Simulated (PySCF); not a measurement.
Identify the unknown among the candidates.

All candidates are C4H8P2.

| technique | computed result |
| --- | --- |
| Rotational structure | rotational constants A, B, C: 3.632, 1.877, 1.819 GHz [GFN2-xTB] |
| Triplet | lowest triplet excitation (Tamm–Dancoff): 4.32 eV [TDA B3LYP/def2-SVPD] |
| 13C NMR | chemical shifts (computed TMS as zero) by class: 138.0 (2 C), 38.5 (2 C) ppm [GIAO PBE0/pcSseg-1] |
| Dipole | 0.89 D [B3LYP/def2-SVPD] |
| NMR, other nuclei | isotropic shieldings of nuclei other than C and H, by class: 379 (1 P), 527 (1 P) ppm [GIAO PBE0/pcSseg-1] |
| UV, first state | lowest singlet excitation: 5.13 eV (242 nm, f = 0.002) [TDDFT B3LYP/def2-SVPD] |

Electronic properties: PySCF, gas phase, density fitting. Levels stand in brackets. Geometry: GFN2-xTB, one conformer, isolated molecule. NMR classes are plain means over equivalent atoms (diastereotopic ones count apart unless rotation or inversion swaps them), as if these changed places fast.

Task: Which candidate is it?
A. `C#CPP(C)C`
B. `C#CP(C)CP`
C. `PP1CC=CC1`

Result: C. It is `PP1CC=CC1`. Numbering: `[PH2:1][P:2]1[CH2:3][CH:4]=[CH:5][CH2:6]1`. 4 carbons fall into 2 classes; from least to most shielded: alkene CH carbon [C4/C5] (138.0 ppm, 2 C), ring sp3 carbon bound to phosphorus [C3/C6] (38.5 ppm, 2 C). The other shieldings belong to: 379 ppm, three-coordinate phosphorus [P2]; 527 ppm, three-coordinate phosphorus [P1]. The optimised geometry has point group Cs and is an asymmetric top.

The others, at the same levels:
- `C#CPP(C)C` fails: it has 3 carbon classes against 2; its computed 13C shifts are 99.6 (1 C), 81.5 (1 C), 15.9 (2 C) ppm, rotational constant A is 4.120 GHz (against 3.632 GHz) and smallest rotational constant is 1.251 GHz (against 1.819 GHz).
- `C#CP(C)CP` fails: it has 4 carbon classes against 2; its computed 13C shifts are 100.6 (1 C), 92.7 (1 C), 21.0 (1 C), 20.7 (1 C) ppm, rotational constant A is 3.043 GHz (against 3.632 GHz) and smallest rotational constant is 1.158 GHz (against 1.819 GHz).

Each candidate is one conformer, not necessarily the lowest. Dipoles, sizes and rotational constants follow the conformer. The torsions of the flexible species, by atom-mapped SMILES:
- `[CH:1]#[C:2][PH:3][P:4]([CH3:5])[CH3:6]`: C2–P3–P4–C5 -78°
- `[CH:1]#[C:2][P:3]([CH3:4])[CH2:5][PH2:6]`: C2–P3–C5–P6 77°, H–P6–C5–P3 -47°, H–P6–C5–P3 45°

The conformers of `PP1CC=CC1` aren't listed.

Time and hardware: 6 timed runs behind this (inputs of 14 atoms) took 19 s to 1.8 min of wall time each (median 44 s), on one thread of Arm Neoverse V1 or Arm Neoverse V2 (where recorded). Of these: TDDFT PBE0/def2-SVPD, 39 s; PBE0/pcSseg-1 NMR shielding (3 runs), 19 s to 1.8 min each; TDDFT B3LYP/def2-SVPD, 62 s. The times give a sense of scale, and aren't a controlled comparison. Some hosts were shared, so the times are rough.
